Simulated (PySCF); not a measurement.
PySCF input (CCSD(T)/cc-pVDZ):

```python
from pyscf import gto, scf, mp, cc as ccmod

mol = gto.M(
    atom='''
    C     0.00157892    1.37890846   -0.51669082
    S     0.00022170    0.00210942    0.66008152
    C    -0.00192304   -1.38218263   -0.50786606
    H     0.00294044    2.29930409    0.06551542
    H     0.89298680    1.35708081   -1.14457101
    H    -0.89029797    1.35934449   -1.14397930
    H    -0.00289150   -2.29883840    0.08021161
    H    -0.89375252   -1.36436649   -1.13527401
    H     0.88953225   -1.36663016   -1.13586572
    ''',
    basis='cc-pvdz',
    charge=0,
    spin=0,
    verbose=4,
)

mf = scf.RHF(mol)
mf.conv_tol = 1e-10
mf.max_cycle = 100
mf.kernel()
mp2 = mp.MP2(mf, frozen=7).run()
cc = ccmod.CCSD(mf, frozen=7)
cc.max_cycle = 100
cc.kernel()
et = cc.ccsd_t()
print(f'E(CCSD(T)) = {cc.e_tot + et:.9f}')
```

Output:

```
PySCF version 2.14.0

[INPUT] verbose = 4
[INPUT] num. atoms = 9
[INPUT] num. electrons = 34
[INPUT] charge = 0
[INPUT] spin (= nelec alpha-beta = 2S) = 0
[INPUT] symmetry False subgroup None
[INPUT] Mole.unit = angstrom
[INPUT] Symbol           X                Y                Z      unit          X                Y                Z       unit  Magmom
[INPUT]  1 C      0.001578920000   1.378908460000  -0.516690820000 AA    0.002983726373   2.605759340246  -0.976404140877 Bohr   0.0
[INPUT]  2 S      0.000221700000   0.002109420000   0.660081520000 AA    0.000418952282   0.003986226082   1.247373292687 Bohr   0.0
[INPUT]  3 C     -0.001923040000  -1.382182630000  -0.507866060000 AA   -0.003634018927  -2.611946624831  -0.959727761362 Bohr   0.0
[INPUT]  4 H      0.002940440000   2.299304090000   0.065515420000 AA    0.005556626286   4.345055007192   0.123806200736 Bohr   0.0
[INPUT]  5 H      0.892986800000   1.357080810000  -1.144571010000 AA    1.687500484852   2.564511059803  -2.162925739017 Bohr   0.0
[INPUT]  6 H     -0.890297970000   1.359344490000  -1.143979300000 AA   -1.682419332556   2.568788795037  -2.161807569172 Bohr   0.0
[INPUT]  7 H     -0.002891500000  -2.298838400000   0.080211610000 AA   -0.005464143089  -4.344174980633   0.151577974910 Bohr   0.0
[INPUT]  8 H     -0.893752520000  -1.364366490000  -1.135274010000 AA   -1.688947485940  -2.578278999634  -2.145356955237 Bohr   0.0
[INPUT]  9 H      0.889532250000  -1.366630160000  -1.135865720000 AA    1.680972331468  -2.582556715971  -2.146475125082 Bohr   0.0

nuclear repulsion = 110.722851307287
number of shells = 33
number of NR pGTOs = 135
number of NR cGTOs = 76
basis = cc-pvdz
ecp = {}

******** <class 'pyscf.scf.hf.RHF'> ********
method = RHF
initial guess = minao
damping factor = 0
level_shift factor = 0
DIIS = <class 'pyscf.scf.diis.CDIIS'>
diis_start_cycle = 1
diis_space = 8
diis_damp = 0
SCF conv_tol = 1e-10
SCF conv_tol_grad = None
SCF max_cycles = 100
direct_scf = True
direct_scf_tol = 1e-13
Set gradient conv threshold to 1e-05
Initial guess from minao.
init E= -476.95498636613
  HOMO = -0.249135620239732  LUMO = 0.0836018421329432  gap/eV = 9.05425
cycle= 1 E= -476.719040509926  delta_E= 0.236  |g|= 0.317  |ddm|= 2.45
  HOMO = -0.321297931864333  LUMO = 0.159426768550214  gap/eV = 13.08119
cycle= 2 E= -476.752822248245  delta_E= -0.0338  |g|= 0.14  |ddm|= 0.391
  HOMO = -0.331598849414574  LUMO = 0.178140692717685  gap/eV = 13.87072
cycle= 3 E= -476.758031234927  delta_E= -0.00521  |g|= 0.0335  |ddm|= 0.114
  HOMO = -0.332804395481892  LUMO = 0.178391069549005  gap/eV = 13.91034
cycle= 4 E= -476.758570926336  delta_E= -0.00054  |g|= 0.00444  |ddm|= 0.0442
  HOMO = -0.33228177798516  LUMO = 0.178335576934046  gap/eV = 13.89461
cycle= 5 E= -476.75858609381  delta_E= -1.52e-05  |g|= 0.00134  |ddm|= 0.00917
  HOMO = -0.33293481052709  LUMO = 0.178311134154908  gap/eV = 13.91171
cycle= 6 E= -476.758587323047  delta_E= -1.23e-06  |g|= 0.000409  |ddm|= 0.00289
  HOMO = -0.332895871525821  LUMO = 0.178330156819092  gap/eV = 13.91117
cycle= 7 E= -476.758587438281  delta_E= -1.15e-07  |g|= 8.21e-05  |ddm|= 0.000931
  HOMO = -0.332917600228097  LUMO = 0.178329875407491  gap/eV = 13.91175
cycle= 8 E= -476.758587443575  delta_E= -5.29e-09  |g|= 1.38e-05  |ddm|= 0.000231
  HOMO = -0.33291914795642  LUMO = 0.178330798943623  gap/eV = 13.91182
cycle= 9 E= -476.75858744372  delta_E= -1.45e-10  |g|= 3.4e-06  |ddm|= 3.58e-05
  HOMO = -0.332919468199646  LUMO = 0.178330848863597  gap/eV = 13.91183
cycle= 10 E= -476.758587443727  delta_E= -7.28e-12  |g|= 5.27e-07  |ddm|= 9.19e-06
  HOMO = -0.332919491672246  LUMO = 0.178330870296231  gap/eV = 13.91183
Extra cycle  E= -476.75858744373  delta_E= -2.84e-12  |g|= 1.96e-07  |ddm|= 1.14e-06
converged SCF energy = -476.75858744373

******** <class 'pyscf.mp.mp2.RMP2'> ********
nocc = 10, nmo = 69
frozen orbitals 7
E(RMP2) = -477.18808196164  E_corr = -0.42949451790992
E(SCS-RMP2) = -477.189555073876  E_corr = -0.430967630146417
E_corr(same-spin) = -0.0974143746294086
E_corr(oppo-spin) = -0.332080143280512

******** <class 'pyscf.cc.ccsd.CCSD'> ********
CC2 = 0
CCSD nocc = 10, nmo = 69
frozen orbitals 7
max_cycle = 100
direct = 0
conv_tol = 1e-07
conv_tol_normt = 1e-05
diis_space = 6
diis_start_cycle = 0
diis_start_energy_diff = 1e+09
Init t2, MP2 energy = -477.188081961189  E_corr(MP2) -0.429494517458867
Init E_corr(CCSD) = -0.429494517458891
cycle = 1  E_corr(CCSD) = -0.461902010841102  dE = -0.0324074934  norm(t1,t2) = 0.0485917
cycle = 2  E_corr(CCSD) = -0.472407657693507  dE = -0.0105056469  norm(t1,t2) = 0.0152975
cycle = 3  E_corr(CCSD) = -0.475980459933384  dE = -0.00357280224  norm(t1,t2) = 0.00588867
cycle = 4  E_corr(CCSD) = -0.476452561058732  dE = -0.000472101125  norm(t1,t2) = 0.00129664
cycle = 5  E_corr(CCSD) = -0.4763881292897  dE = 6.4431769e-05  norm(t1,t2) = 0.000420688
cycle = 6  E_corr(CCSD) = -0.476381273006228  dE = 6.85628347e-06  norm(t1,t2) = 9.78571e-05
cycle = 7  E_corr(CCSD) = -0.476386050917263  dE = -4.77791104e-06  norm(t1,t2) = 3.73357e-05
cycle = 8  E_corr(CCSD) = -0.476386245602261  dE = -1.94684998e-07  norm(t1,t2) = 1.11775e-05
cycle = 9  E_corr(CCSD) = -0.476385637564159  dE = 6.08038102e-07  norm(t1,t2) = 4.08682e-06
cycle = 10  E_corr(CCSD) = -0.476385572107104  dE = 6.54570552e-08  norm(t1,t2) = 1.24516e-06
CCSD converged
E(CCSD) = -477.2349730158371  E_corr = -0.4763855721071037
CCSD(T) correction = -0.0133333997270893
E(CCSD(T)) = -477.248306416
```
